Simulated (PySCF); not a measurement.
Ionisation of acetic acid

Parent: acetic acid, `CC(=O)O` (C2H4O2). Numbering: `[CH3:1][C:2](=[O:3])[OH:4]`

Energies: ωB97X-D3(BJ)/ma-def2-TZVP (PySCF, density fitting, integration grid level 2) on PBE0-D3(BJ)/def2-SVP structures. The prefix ma- adds one diffuse s and one diffuse p function on all atoms but H. ωB97X-D3(BJ) is ωB97X-V with D3(BJ) in place of VV10. Thermal corrections: PBE0-D3(BJ)/def2-SVP frequencies, unscaled, ideal gas at 298.15 K and 1 bar, quasi-RRHO entropy.

Frontier levels of the parent: HOMO -10.75 eV, LUMO 1.03 eV.

Oxidation to the radical cation:
```
Vertical ionisation energy (electronic)              : 10.85 eV
Adiabatic ionisation energy (with zero-point energy) : 10.51 eV
Adiabatic, electronic part                           : 10.57 eV
Vertical gap at the product's structure              : 10.19 eV
Inner reorganisation energy (four-point)             : 652 meV
Relaxation of product / of parent                    : 273 / 378 meV
⟨S²⟩ of the product                                  : 0.755
Largest spin populations                             : O3 0.91, C1 0.08
Largest changes of atomic charge                     : O3 0.48, O4 0.17
Distances that move most (Å)                         : C2–O4 1.343 → 1.276; C2–O3 1.202 → 1.250; C1–C2 1.499 → 1.481; O4–H 0.970 → 0.980
Potential in dichloromethane                         : 8.12 V absolute, 3.42 V against Fc+/Fc computed at 4.70 V (solvation -25 → -254 kJ/mol)
```

Solvents are IEF-PCM continua (electrostatics only, gas-phase structures); absolute potentials refer to an electron at rest in vacuum. Fc+/Fc in dichloromethane, 4.70 V, is ωB97X-D3(BJ)/ma-def2-TZVP on PBE0-D3(BJ)/def2-SVP structures with GFN2-xTB thermal terms. Benchmark calculations put it near 5.0 V in acetonitrile and DMSO, so it is about 0.3 V low, and the value against it can read up to that much too high.

Measured values (NIST Chemistry WebBook, evaluated or the median of agreeing entries): adiabatic ionisation energy 10.65 eV (computed 10.51, difference -0.14).

Structures, frequencies and single points took 3 min of wall time on 1 thread of Intel Xeon 6975P-C (shared host), launched as `OMP_NUM_THREADS=1 python redox_run.py task.json out`.
